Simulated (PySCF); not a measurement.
**Telling isomers of C4H5NO apart by NMR**

- geometry: PBE0-D3(BJ)/def2-SVP
- σ from GIAO-PBE0/pcSseg-1
- couplings computed with B3LYP/pcJ-1 (spin–dipole term left out of most H,H and C,H couplings)
- code: PySCF 2.14
- averaged over atoms made equivalent by symmetry, fast rotation or ring inversion, a single conformation, no solvent model, non-relativistic Hamiltonian

Scale: $^{1}$H (σ = 31.27 ppm), $^{13}$C (σ = 184.41 ppm) against TMS (reference shieldings calculated alike). Multiplet labels drop J under 1 Hz and among equivalent protons, and merge close values. Unscaled 3J(H,H) run several per cent high. Shifts are as computed. Against solution values, carbons near 30 ppm lie about +2 ppm off and those near 130 ppm about +5 ppm. Of 1211 compounds with measured shifts, 218 miss one by over three times the rms of a fit or turn the order of signals round; such compounds aren't used in these exercises.

(1) Tabulate the signals of `C[C@@]1(C#N)CO1`, `Cc1ccno1` and their relative energies.

(2) What is the quickest way to tell C[C@@]1(C#N)CO1 from Cc1ccno1?

Results:

(1) 
```json
{"SMILES": "C[C@@]1(C#N)CO1", "carbon types": "2×C 1×CH2 1×CH3", "δC": "124.7, 53.2, 40.8, 22.3", "δH": "2.87 (d, 1H), 2.47 (d, 1H), 1.48 (s, 3H)", "E rel. (kcal/mol)": "9.3"}
{"SMILES": "Cc1ccno1", "carbon types": "1×C 2×CH 1×CH3", "δC": "172.8, 153.4, 105.8, 13.6", "δH": "7.94 (d, 1H), 5.97 (dq, 1H), 2.48 (d, 3H)", "E rel. (kcal/mol)": "0.0"}
```

Energies are electronic energies at PBE0/pcSseg-1 on these geometries, without zero-point or thermal terms, each for the one conformer computed, which needn't be the lowest.

(2) Both give the same number of carbon signals, but DEPT or the intensities differ. The first has an epoxide ring carbon (CH2) at 53.2 ppm, the second an aromatic CH next to a ring nitrogen at 153.4 ppm. Their most deshielded carbons lie at 124.7 and 172.8 ppm. In the proton spectra the most deshielded non-exchanging signals are 2.87 (d, J = 6.7 Hz, 1H) and 7.94 (d, J = 1.8 Hz, 1H).

Wall-clock times with 11 atoms in the input: PBE0/pcSseg-1 NMR shielding (2 runs), 9.2 to 15 s each; B3LYP/pcJ-1 indirect spin-spin coupling (2 runs), 21 to 36 s each. They ran on one thread (processor not recorded). This isn't a like-for-like benchmark.
